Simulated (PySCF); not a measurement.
## How the method moves the HOMO and LUMO of methyl propanoate

Methyl propanoate, C4H8O2.
Structure used (PBE0-D3(BJ)/def2-SVP), in Å, numbered top down from 1:
```
atom  x, y, z in Å
C1    -2.2211    0.2139   -0.6739
C2    -1.0873   -0.4993    0.0335
C3     0.2564    0.1295   -0.2244
O4     0.4669    1.0558   -0.9627
O5     1.2204   -0.4821    0.4773
C6     2.5306    0.0238    0.2996
H7    -2.0498    0.2424   -1.7594
H8    -2.3075    1.2559   -0.3335
H9    -3.1792   -0.2916   -0.4866
H10   -1.0134   -1.5557   -0.2768
H11   -1.2334   -0.5347    1.1257
H12    3.1696   -0.5129    1.0107
H13    2.5653    1.1057    0.4943
H14    2.8826   -0.1508   -0.7287
```

Basis pcSseg-1 throughout (PySCF), one geometry. The structure is a single PBE0-D3(BJ)/def2-SVP conformer in the gas phase; no vibrational or solvent corrections.

Question: How do the orbital energies, the gap and the dipole change with the method?

Answer: 
| method | kind | HOMO (eV) | LUMO (eV) | gap (eV) | μ (D) | SCF cycles |
| --- | --- | --- | --- | --- | --- | --- |
| B97-2 | global hybrid | -7.66 | 0.37 | 8.03 | 1.76 | 14 |
| PBE0 | global hybrid | -7.96 | 0.46 | 8.42 | 1.76 | 14 |
| CAM-B3LYP | range-separated hybrid | -9.44 | 1.67 | 11.11 | 1.77 | 14 |
| BHandHLYP | global hybrid | -9.60 | 1.69 | 11.29 | 1.81 | 13 |
| wB97X-D | range-separated hybrid | -9.92 | 2.33 | 12.24 | 1.78 | 14 |
| LC-wPBE | range-separated hybrid | -10.77 | 2.93 | 13.70 | 1.77 | 14 |

The HOMO spans 3.11 eV, from B97-2 down to LC-wPBE, and the gap runs from 8.03 eV (B97-2) to 13.70 eV (LC-wPBE). Over the methods B97-2 (21 %), PBE0 (25 %), BHandHLYP (50 %), a straight line through the gap against the share of exact exchange rises by 1.13 eV for each 10 % (correlation coefficient 1.000). The dipole ranges from 1.76 D (B97-2) to 1.81 D (BHandHLYP). This basis has no diffuse functions.

The vertical ΔSCF ionisation energy at PBE0/def2-SVPD is 10.31 eV; −ε(HOMO) comes closest to it with wB97X-D (9.92 eV).

Wall time of the runs with 14 atoms in the input: PBE0/pcSseg-1 NMR shielding, 9.2 s; B97-2/pcSseg-1 NMR shielding, 17 s; wB97X-D/pcSseg-1 NMR shielding, 18 s; BHandHLYP/pcSseg-1 NMR shielding, 19 s; CAM-B3LYP/pcSseg-1 NMR shielding, 25 s; LC-wPBE/pcSseg-1 NMR shielding, 25 s; TDDFT PBE0/def2-SVPD, 62 s. They ran on one thread (processor not recorded). The times give a sense of scale, and aren't a controlled comparison.
